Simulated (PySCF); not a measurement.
# NH3: NMR shifts at several levels of theory

Aim: compute the NMR shifts of NH3 (`N`) at several levels, and see how far they spread and what each costs.

The runs use PySCF 2.14.0, with density-fitted response routines of our own; the level of theory stands in each step. All values are computed, except where a source is named. Atoms count from 0, in the outputs and in this text.

## Step 1: The starting structure

4 atoms, charge 0, multiplicity 1; geometry from: GFN2-xTB.

Bonds of the start (Å): N0–H1 1.01, N0–H2 1.01, N0–H3 1.01.

## Step 2: Nuclear shieldings: X3LYP/cc-pVTZ

Job settings and geometry (Å):

```
{"job": {"kind": "nmr", "xc": "X3LYP", "basis": "cc-pVTZ", "pop": false}, "charge": 0, "multiplicity": 1}
N      0.005567     0.002694     0.269341
H      0.924501    -0.196064    -0.106804
H     -0.630350    -0.700539    -0.086466
H     -0.289484     0.898682    -0.098925
```

With the program's defaults for keys left out, this is: GIAO X3LYP/cc-pVTZ NMR shielding, non-relativistic, gas phase.

Launch:

```
> OMP_NUM_THREADS=1 python probes_run.py task.json out
```

This one command runs all jobs of the session in turn.

The log of the run:

```text
coarse grid: 2928 points
cycle   1  E = -56.5208928160  dE = -7.981e-02  |g| = 4.109e-01  |ddm| = 3.679e+00
cycle   2  E = -56.4883126524  dE =  3.258e-02  |g| = 5.770e-01  |ddm| = 1.247e+00
cycle   3  E = -56.5574435836  dE = -6.913e-02  |g| = 1.646e-02  |ddm| = 7.527e-01
cycle   4  E = -56.5574965201  dE = -5.294e-05  |g| = 3.622e-03  |ddm| = 2.638e-02
cycle   5  E = -56.5574989995  dE = -2.479e-06  |g| = 2.456e-04  |ddm| = 4.464e-03
final grid: 27112 points
cycle   6  E = -56.5557924898  dE = -1.223e-05  |g| = 4.457e-03  |ddm| = 2.129e-02
cycle   7  E = -56.5557888775  dE =  3.612e-06  |g| = 6.201e-03  |ddm| = 1.395e-02
cycle   8  E = -56.5557963107  dE = -7.433e-06  |g| = 1.084e-04  |ddm| = 8.131e-03
cycle   9  E = -56.5557963130  dE = -2.329e-09  |g| = 2.667e-05  |ddm| = 1.494e-04
cycle  10  E = -56.5557963132  dE = -1.679e-10  |g| = 2.238e-06  |ddm| = 4.484e-05
converged SCF energy = -56.5557963132

GIAO shielding tensors (ppm)
atom      isotropic    diamagn.    paramagn.     s11        s22        s33       span
  0 N      267.049     310.387     -43.338    228.876    286.127    286.145     57.269
  1 H       31.944      30.798       1.146     26.306     27.118     42.410     16.105
  2 H       31.941      30.796       1.145     26.304     27.114     42.405     16.102
  3 H       31.942      30.796       1.146     26.304     27.115     42.407     16.102
```

Run time: 0.7 s. Hardware: 1 thread, shared host.

The references, computed at this level on geometries of the same kind, shield at (ppm): ¹H TMS 31.89, ¹⁵N NH3 267.0. Their shielding less the atom's gives the shift. The references are single molecules in the gas phase, so shifts against H2O, NH3, PH3, H3PO4 or CFCl3 are not on the usual liquid scales and can be off by tens of ppm. This molecule is itself the reference for ¹⁵N, where its shift is zero by definition. Atoms listed in one row are averaged.

```csv
atoms,environment,σ (ppm),δ (ppm)
"H1, H2, H3",hydrogen on a nitrogen,31.94,-0.06
N0,nitrogen bonded to 3 H,267.0,0.0
```

## Step 3: Nuclear shieldings: PW91/cc-pVTZ

Job settings and geometry (Å):

```
{"job": {"kind": "nmr", "xc": "PW91", "basis": "cc-pVTZ", "pop": false}, "charge": 0, "multiplicity": 1}
N      0.005567     0.002694     0.269341
H      0.924501    -0.196064    -0.106804
H     -0.630350    -0.700539    -0.086466
H     -0.289484     0.898682    -0.098925
```

Method: GIAO PW91/cc-pVTZ NMR shielding, non-relativistic, gas phase.

The log of the run:

```text
coarse grid: 2928 points
cycle   1  E = -56.5039012275  dE = -4.990e-02  |g| = 5.017e-01  |ddm| = 3.791e+00
cycle   2  E = -56.3842243691  dE =  1.197e-01  |g| = 8.907e-01  |ddm| = 1.787e+00
cycle   3  E = -56.5582921380  dE = -1.741e-01  |g| = 1.909e-02  |ddm| = 1.167e+00
cycle   4  E = -56.5583615963  dE = -6.946e-05  |g| = 5.822e-03  |ddm| = 3.604e-02
cycle   5  E = -56.5583686061  dE = -7.010e-06  |g| = 4.060e-04  |ddm| = 8.177e-03
final grid: 27112 points
cycle   6  E = -56.5552139114  dE = -1.858e-05  |g| = 7.760e-03  |ddm| = 3.983e-02
cycle   7  E = -56.5551897099  dE =  2.420e-05  |g| = 1.346e-02  |ddm| = 2.720e-02
cycle   8  E = -56.5552252901  dE = -3.558e-05  |g| = 3.220e-04  |ddm| = 1.763e-02
cycle   9  E = -56.5552253117  dE = -2.160e-08  |g| = 4.112e-05  |ddm| = 4.227e-04
cycle  10  E = -56.5552253121  dE = -3.712e-10  |g| = 3.511e-06  |ddm| = 6.734e-05
converged SCF energy = -56.5552253121

GIAO shielding tensors (ppm)
atom      isotropic    diamagn.    paramagn.     s11        s22        s33       span
  0 N      268.170     309.718     -41.548    228.952    287.770    287.788     58.836
  1 H       32.003      30.876       1.127     26.405     27.195     42.410     16.005
  2 H       32.000      30.874       1.126     26.403     27.191     42.405     16.002
  3 H       32.001      30.874       1.127     26.404     27.192     42.406     16.003
```

It took 0.9 s on 1 thread, shared host.

Key values: δ N0 0.0, H1 -0.30 ppm (means over like atoms).

## Step 4: Nuclear shieldings: HF/aug-cc-pVDZ

Job settings and geometry (Å):

```
{"job": {"kind": "nmr", "xc": "HF", "basis": "aug-cc-pVDZ", "pop": false}, "charge": 0, "multiplicity": 1}
N      0.005567     0.002694     0.269341
H      0.924501    -0.196064    -0.106804
H     -0.630350    -0.700539    -0.086466
H     -0.289484     0.898682    -0.098925
```

With the program's defaults for keys left out, this is: GIAO HF/aug-cc-pVDZ NMR shielding, non-relativistic, gas phase.

The log of the run:

```text
final grid: 27112 points
cycle   1  E = -56.1924498341  dE = -1.477e-01  |g| = 2.210e-01  |ddm| = 2.880e+00
cycle   2  E = -56.2040546704  dE = -1.160e-02  |g| = 7.229e-02  |ddm| = 4.257e-01
cycle   3  E = -56.2052041146  dE = -1.149e-03  |g| = 2.297e-02  |ddm| = 1.255e-01
cycle   4  E = -56.2053550497  dE = -1.509e-04  |g| = 4.738e-03  |ddm| = 3.993e-02
cycle   5  E = -56.2053672995  dE = -1.225e-05  |g| = 9.753e-04  |ddm| = 9.785e-03
cycle   6  E = -56.2053683013  dE = -1.002e-06  |g| = 2.371e-04  |ddm| = 2.629e-03
cycle   7  E = -56.2053683675  dE = -6.617e-08  |g| = 3.862e-05  |ddm| = 8.367e-04
cycle   8  E = -56.2053683688  dE = -1.354e-09  |g| = 4.316e-06  |ddm| = 1.395e-04
cycle   9  E = -56.2053683689  dE = -1.077e-11  |g| = 5.777e-07  |ddm| = 1.913e-05
converged SCF energy = -56.2053683689

GIAO shielding tensors (ppm)
atom      isotropic    diamagn.    paramagn.     s11        s22        s33       span
  0 N      270.644     296.359     -25.715    246.949    282.481    282.501     35.553
  1 H       31.791      30.513       1.277     26.015     27.150     42.207     16.192
  2 H       31.787      30.510       1.277     26.013     27.146     42.202     16.189
  3 H       31.788      30.512       1.276     26.014     27.146     42.204     16.190
```

Run time: 0.1 s. Hardware: 1 thread, shared host.

In short: δ N0 0.0, H1 0.53 ppm (means over like atoms).

## Step 5: NMR shieldings: LDA/aug-cc-pVDZ

Job settings and geometry (Å):

```
{"job": {"kind": "nmr", "xc": "LDA", "basis": "aug-cc-pVDZ", "pop": false}, "charge": 0, "multiplicity": 1}
N      0.005567     0.002694     0.269341
H      0.924501    -0.196064    -0.106804
H     -0.630350    -0.700539    -0.086466
H     -0.289484     0.898682    -0.098925
```

Method: GIAO LDA/aug-cc-pVDZ NMR shielding, non-relativistic, gas phase.

The log of the run:

```text
coarse grid: 2928 points
cycle   1  E = -56.0317578948  dE = -4.860e-02  |g| = 4.720e-01  |ddm| = 3.312e+00
cycle   2  E = -55.8707231249  dE =  1.610e-01  |g| = 9.472e-01  |ddm| = 1.594e+00
cycle   3  E = -56.0828161094  dE = -2.121e-01  |g| = 2.184e-02  |ddm| = 1.083e+00
cycle   4  E = -56.0829478334  dE = -1.317e-04  |g| = 5.895e-03  |ddm| = 4.795e-02
cycle   5  E = -56.0829557467  dE = -7.913e-06  |g| = 1.119e-03  |ddm| = 6.909e-03
final grid: 27112 points
cycle   6  E = -56.0845753933  dE = -7.581e-06  |g| = 1.845e-03  |ddm| = 1.974e-02
cycle   7  E = -56.0845740174  dE =  1.376e-06  |g| = 3.124e-03  |ddm| = 5.875e-03
cycle   8  E = -56.0845760776  dE = -2.060e-06  |g| = 3.071e-04  |ddm| = 3.979e-03
cycle   9  E = -56.0845760992  dE = -2.163e-08  |g| = 1.963e-05  |ddm| = 3.376e-04
cycle  10  E = -56.0845760993  dE = -1.122e-10  |g| = 1.872e-06  |ddm| = 3.862e-05
converged SCF energy = -56.0845760993

GIAO shielding tensors (ppm)
atom      isotropic    diamagn.    paramagn.     s11        s22        s33       span
  0 N      275.992     286.568     -10.576    247.075    290.443    290.458     43.382
  1 H       31.545      29.433       2.112     26.022     26.790     41.824     15.802
  2 H       31.542      29.429       2.113     26.021     26.787     41.819     15.799
  3 H       31.543      29.431       2.112     26.021     26.787     41.821     15.799
```

Wall time 0.4 s (1 thread, shared host).

This run: δ N0 0.0, H1 -0.16 ppm (means over like atoms).

## Step 6: Nuclear shieldings: PBE/aug-cc-pVDZ

Job settings and geometry (Å):

```
{"job": {"kind": "nmr", "xc": "PBE", "basis": "aug-cc-pVDZ", "pop": false}, "charge": 0, "multiplicity": 1}
N      0.005567     0.002694     0.269341
H      0.924501    -0.196064    -0.106804
H     -0.630350    -0.700539    -0.086466
H     -0.289484     0.898682    -0.098925
```

Method: GIAO PBE/aug-cc-pVDZ NMR shielding, non-relativistic, gas phase.

The log of the run:

```text
coarse grid: 2928 points
cycle   1  E = -56.4432504673  dE = -4.947e-02  |g| = 4.620e-01  |ddm| = 3.393e+00
cycle   2  E = -56.2915792359  dE =  1.517e-01  |g| = 9.136e-01  |ddm| = 1.589e+00
cycle   3  E = -56.4921778948  dE = -2.006e-01  |g| = 2.198e-02  |ddm| = 1.070e+00
cycle   4  E = -56.4923095155  dE = -1.316e-04  |g| = 5.480e-03  |ddm| = 3.770e-02
cycle   5  E = -56.4923164193  dE = -6.904e-06  |g| = 9.592e-04  |ddm| = 6.956e-03
final grid: 27112 points
cycle   6  E = -56.4939650626  dE = -1.307e-06  |g| = 8.786e-03  |ddm| = 3.535e-02
cycle   7  E = -56.4939234529  dE =  4.161e-05  |g| = 1.632e-02  |ddm| = 3.040e-02
cycle   8  E = -56.4939814885  dE = -5.804e-05  |g| = 3.206e-04  |ddm| = 1.990e-02
cycle   9  E = -56.4939815133  dE = -2.484e-08  |g| = 2.985e-05  |ddm| = 3.259e-04
cycle  10  E = -56.4939815136  dE = -2.410e-10  |g| = 1.539e-06  |ddm| = 5.417e-05
converged SCF energy = -56.4939815136

GIAO shielding tensors (ppm)
atom      isotropic    diamagn.    paramagn.     s11        s22        s33       span
  0 N      270.659     286.806     -16.146    242.095    284.934    284.950     42.855
  1 H       31.901      29.917       1.984     26.521     27.443     41.738     15.217
  2 H       31.898      29.913       1.985     26.519     27.440     41.734     15.214
  3 H       31.898      29.915       1.983     26.520     27.440     41.735     15.215
```

It took 0.6 s on 1 thread, shared host.

In short: δ N0 0.0, H1 -0.12 ppm (means over like atoms).

## Step 7: Nuclear shieldings: BLYP/aug-cc-pVDZ

Job settings and geometry (Å):

```
{"job": {"kind": "nmr", "xc": "BLYP", "basis": "aug-cc-pVDZ", "pop": false}, "charge": 0, "multiplicity": 1}
N      0.005567     0.002694     0.269341
H      0.924501    -0.196064    -0.106804
H     -0.630350    -0.700539    -0.086466
H     -0.289484     0.898682    -0.098925
```

Method: GIAO BLYP/aug-cc-pVDZ NMR shielding, non-relativistic, gas phase.

The log of the run:

```text
coarse grid: 2928 points
cycle   1  E = -56.4865571606  dE = -4.284e-02  |g| = 4.797e-01  |ddm| = 3.524e+00
cycle   2  E = -56.3037013609  dE =  1.829e-01  |g| = 9.846e-01  |ddm| = 1.697e+00
cycle   3  E = -56.5391435368  dE = -2.354e-01  |g| = 2.484e-02  |ddm| = 1.160e+00
cycle   4  E = -56.5393199056  dE = -1.764e-04  |g| = 5.833e-03  |ddm| = 4.869e-02
cycle   5  E = -56.5393277448  dE = -7.839e-06  |g| = 1.092e-03  |ddm| = 7.646e-03
final grid: 27112 points
cycle   6  E = -56.5424997662  dE = -5.795e-06  |g| = 5.405e-03  |ddm| = 2.763e-02
cycle   7  E = -56.5424828741  dE =  1.689e-05  |g| = 1.029e-02  |ddm| = 1.921e-02
cycle   8  E = -56.5425059017  dE = -2.303e-05  |g| = 2.697e-04  |ddm| = 1.271e-02
cycle   9  E = -56.5425059195  dE = -1.774e-08  |g| = 2.671e-05  |ddm| = 2.872e-04
cycle  10  E = -56.5425059197  dE = -1.983e-10  |g| = 1.640e-06  |ddm| = 5.216e-05
converged SCF energy = -56.5425059197

GIAO shielding tensors (ppm)
atom      isotropic    diamagn.    paramagn.     s11        s22        s33       span
  0 N      267.627     281.094     -13.467    238.756    282.054    282.070     43.314
  1 H       31.973      29.684       2.289     26.689     27.640     41.590     14.902
  2 H       31.970      29.679       2.291     26.687     27.636     41.586     14.899
  3 H       31.971      29.682       2.289     26.688     27.637     41.587     14.899
```

Wall time 0.6 s (1 thread, shared host).

Key values: δ N0 0.0, H1 0.00 ppm (means over like atoms).

(Continued in part 2 of 2.)
